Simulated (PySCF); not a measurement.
# The first ionisation energy along group 16

All values are computed (PySCF 2.14, energy differences of UHF-based or UKS calculations, no spin-orbit coupling). Values in eV. The last column holds reference values (NIST; (s) semi-empirical, (t) theoretical, else measured). Unmarked ones compare directly (S terms, centres of terms, or small fine structure); those marked * lie between the lowest fine-structure levels and include a spin-orbit shift.

```json
{"element": "O (cc-pVTZ, non-relativistic)", "configurations": "[He] 2s2 2p4 → [He] 2s2 2p3", "UHF": "12.011", "MP2 (valence)": "13.249", "SCS-MP2 (valence)": "13.347", "CCSD (valence)": "13.279", "CCSD(T) (valence)": "13.314", "reference": "13.608"}
{"element": "S (cc-pV(T+d)Z, non-relativistic)", "configurations": "[Ne] 3s2 3p4 → [Ne] 3s2 3p3", "UHF": "9.235", "MP2 (valence)": "9.960", "SCS-MP2 (valence)": "10.038", "CCSD (valence)": "10.065", "CCSD(T) (valence)": "10.096", "reference": "10.336"}
{"element": "Se (cc-pVTZ-PP with ECP10MDF, ECP)", "configurations": "[Ar] 3d10 4s2 4p4 → [Ar] 3d10 4s2 4p3", "UHF": "8.549", "MP2 (valence)": "9.218", "SCS-MP2 (valence)": "9.283", "CCSD (valence)": "9.331", "CCSD(T) (valence)": "9.359", "reference": "9.635"}
{"element": "Te (cc-pVTZ-PP with ECP28MDF, ECP)", "configurations": "[Kr] 4d10 5s2 5p4 → [Kr] 4d10 5s2 5p3", "UHF": "7.746", "MP2 (valence)": "8.342", "SCS-MP2 (valence)": "8.399", "CCSD (valence)": "8.466", "CCSD(T) (valence)": "8.492", "reference": "8.749"}
{"element": "Po (cc-pVTZ-PP with ECP60MDF, ECP)", "configurations": "[Xe] 4f14 5d10 6s2 6p4 → [Xe] 4f14 5d10 6s2 6p3", "UHF": "7.296", "MP2 (valence)": "7.903", "SCS-MP2 (valence)": "7.958", "CCSD (valence)": "8.021", "CCSD(T) (valence)": "8.046", "reference": "8.418 *"}
```

```
           method  elements  mean error (eV)  mean absolute error (eV)  largest error (eV)
              UHF         4           -1.197                     1.197              -1.598
    MP2 (valence)         4           -0.390                     0.390              -0.418
SCS-MP2 (valence)         4           -0.315                     0.315              -0.352
   CCSD (valence)         4           -0.297                     0.297              -0.330
CCSD(T) (valence)         4           -0.267                     0.267              -0.294
```

For Po a determinant mixes LS terms or the coupling is close to jj, so these rows are model values.

Errors include the incompleteness of the basis and the frozen core.

"Valence" correlates the outer s and p shells and, in groups 3 to 12 and the f block, the outer d or f shell, open or full, or the next shell where the ion has no valence electron left; the wider scheme adds the next inner shell.
